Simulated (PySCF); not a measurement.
Gas-phase reaction: 2 AlF2OH + O2 + 2 H2 ⇌ Al2H6 + 4 FO

Method: PySCF energies plus ideal-gas RRHO corrections (1 bar). † marks an energy on the PBE0/def2-TZVP geometry and frequencies; other levels use their own. 6-31G* has spherical d functions here. Open shells (unrestricted): O2 (multiplicity 3), FO (multiplicity 2); the rest are closed-shell singlets. Spin-orbit splitting is ignored; it lowers the true energy and changes the entropy of FO. B3LYP is the form with VWN-RPA correlation. AlF2OH, Al2H6: computed as isolated molecules; such fragments, hydroxides, amides, oligomers or adducts are transient or little studied in the gas.

PBE/def2-TZVP† gives ΔH°(298 K) = 2620 kJ.

### Question
What do ωB97M-V/def2-TZVP†, ωB97X-V/def2-TZVP†, B3LYP/6-31G* give?

### Answer
ωB97M-V/def2-TZVP†: 2741 kJ; ωB97X-V/def2-TZVP†: 2695 kJ; B3LYP/6-31G*: 2586 kJ. For scale, ΔH°(298 K) is 2620 kJ at this level, 2741 kJ at ωB97M-V/def2-TZVP†, and runs from 2520 to 3014 kJ over the 19 levels computed.
